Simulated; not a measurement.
# C3H6S: structure from calculated spectroscopic constants

These gas-phase data were calculated for one isomer of C3H6S at r2SCAN-D4/def2-SVP (harmonic, unscaled wavenumbers; equilibrium rotational constants with average atomic masses):

- rotational constants: 11.64, 4.825, 3.919 GHz
- all wavenumbers above 1500 cm⁻¹: 3201, 3149, 3126, 3119, 3099, 3026

Candidates:

(1) `C[C@@H]1CS1`, a singlet
(2) `CC(C)=S`, a singlet
(3) `C=C(C)S`, a singlet

Task: Assign the data to one candidate and say why. Where the bands don't settle it, estimate the moments of inertia from typical bond lengths.

Result: Candidate (1). No mode falls between 2500 and 2800 cm⁻¹, where the S–H stretch of (3) would stand. The rotational constants decide the rest: (2) would give 8.752, 4.883, 3.261 GHz.

The same quantities for all candidates:

```tsv
	rotational constants (GHz)	wavenumbers above 1500 cm⁻¹	E above the lowest, r2SCAN-D4/def2-SVP (kcal/mol)
(1)	11.64, 4.825, 3.919	3201, 3149, 3126, 3119, 3099, 3026	3.3
(2)	8.752, 4.883, 3.261	3176, 3175, 3094, 3088, 3019, 3011	0.0
(3)	9.032, 4.87, 3.228	3247, 3155, 3145, 3111, 3029, 2699, 1681	5.4
```

Each candidate is one conformer. Programs: an electronic-structure code.

Time and hardware: 6 timed runs behind this (inputs of 10 atoms) needed 11 s to 1.7 min of wall time each (median 56 s), on one thread of AMD EPYC 9R14 (Zen 4). Launch command: `dft run input.yaml --threads 1 --pin off --max-ram 2610MiB --events-out events.jsonl --progress --plain --runs-dir runs`. The hosts were shared, and the program was a development build.
